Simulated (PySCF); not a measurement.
Gas-phase reaction: C4H6 (butadiene) + 4 H2O + CH3COOH ⇌ 6 CH2OH

Method: PySCF energies plus ideal-gas RRHO corrections (1 bar). Table values come from the NASA 1993 polynomials. † marks an energy on the PBE0/def2-TZVP geometry and frequencies. Open shells (unrestricted): CH2OH (multiplicity 2); the rest are closed-shell singlets. For this reaction the table lies outside the span of B3LYP, CCSD(T), M06-2X, MP2, PBE0, r2SCAN, ωB97M-V, ωB97X-V in their largest bases here; which side is off was not settled. The table's entry may be an old estimate for CH2OH (not checked at source).

r2SCAN/def2-TZVP† gives ΔH°(298 K) = 1038.3 kJ.

What does LDA/def2-TZVP† give, and where does the table lie?

LDA/def2-TZVP†: 1171.8 kJ. Table: 1236.2 kJ.
